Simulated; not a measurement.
Job for the program: R-revPBE/def2-TZVPPD on H2O (SMILES O). Files ending in .json are basis or fitting sets from the Basis Set Exchange.

Input:
```yaml
crystal:
  periodic: [false, false, false]
  atoms:
    - {symbol: O, position_ang: [-0.11786299, 0.47640882, -0.54995789]}
    - {symbol: H, position_ang: [0.71182321, 0.02537940, -0.36267374]}
    - {symbol: H, position_ang: [-0.44368479, 0.75882887, 0.31090722]}
basis:
  gaussian:
    orbitals: def2-TZVPPD.json
hamiltonian:
  xc: {name: revPBE}
scf: {lower_state_search: off}
```

### Question
Predict the final total energy.

### Answer
-76.4438 hartree.
